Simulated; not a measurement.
Input for the program: R-CCSD(T)/aug-cc-pVDZ on CH4 (SMILES C) with ghost functions, monomers drawn apart or pushed together.

Input:
```yaml
crystal:
  periodic: [false, false, false]
  atoms:
    - {symbol: C, position_ang: [-0.02385313, 0.00879321, -0.10415846]}
    - {symbol: H, position_ang: [-0.36699033, 1.00581050, -0.37762438]}
    - {symbol: H, position_ang: [0.89607436, 0.08771223, 0.47345059]}
    - {symbol: H, position_ang: [-0.78793375, -0.48643654, 0.49342690]}
    - {symbol: H, position_ang: [0.16271522, -0.57005005, -1.00766269]}
basis:
  gaussian:
    orbitals: aug-cc-pVDZ
    ghost_atoms:
      - {symbol: C, position_ang: [0.23512952, -0.63039067, 3.41905764]}
      - {symbol: C, position_ang: [-0.20178189, 0.61808568, 3.34871343]}
      - {symbol: H, position_ang: [0.41198721, -1.11964604, 4.36930766]}
      - {symbol: H, position_ang: [0.43415335, -1.21396509, 2.52857266]}
      - {symbol: H, position_ang: [-0.37789514, 1.10587958, 2.39799223]}
      - {symbol: H, position_ang: [-0.40092277, 1.20263071, 4.23882752]}
magnetization: {spin_polarized: false}
correlation: {method: ccsd_t, electrons: outside_noble_gas}
scf: {lower_state_search: off}
```

Output:

```
WARN dft: RAYON_NUM_THREADS=1 ignored (pool sized by the plan → 1); use --threads N
Functional definition: HF
these checks for a lower state are left out or cut short: stability, starts, cluster_reference, orbital_swaps, neighbouring_geometries, increment
integrals: 0.30 GiB planned
1159 factors; integrals over basis functions are off by at most 9.6e-4 eV
mean field: 0.24 GiB planned
mean field evaluation 1: about -1092.4875 eV, gradient 2.4e1 eV
mean field evaluation 2: about -1092.4875 eV, gradient 2.4e1 eV
mean field evaluation 4: about -1093.8849 eV, gradient 1.5e0 eV
mean field evaluation 8: about -1093.8965 eV, gradient 1.9e-4 eV
mean field -1093.89653104 eV, -40.1999560459 hartree, gradient 8.9e-7 eV, S^2 0.000000; 0 other end points of the search recorded, 0 dependent functions left out
1 core orbitals not correlated
reference -1093.89653104 eV, -40.1999560459 hartree; 4, 4 occupied and 136, 136 virtual orbitals, 1159 factors
second order -4.58173318 eV of doubles, -0.00000000 eV of singles
coupled cluster: 0.87 GiB planned
cycle   1  -5.05482751 eV  change   -4.7e-1 eV  update   4.2e-2
cycle   2  -5.20435218 eV  change   -1.5e-1 eV  update   1.3e-2
cycle   3  -5.21531649 eV  change   -1.1e-2 eV  update   3.0e-3
cycle   4  -5.21558633 eV  change   -2.7e-4 eV  update   8.1e-4
cycle   5  -5.21557072 eV  change    1.6e-5 eV  update   2.1e-4
cycle   6  -5.21560405 eV  change   -3.3e-5 eV  update   6.1e-5
cycle   7  -5.21562092 eV  change   -1.7e-5 eV  update   1.5e-5
cycle   8  -5.21562602 eV  change   -5.1e-6 eV  update   4.1e-6
perturbative correction -0.12338088 eV, -0.0045341638 hartree
Total energy: -1099.23553794 eV, -40.3961609306 hartree
Checks for a lower state left out: stability, starts, cluster_reference, orbital_swaps, neighbouring_geometries, increment
```

The run converged.

Cost: very roughly 7 core-seconds.
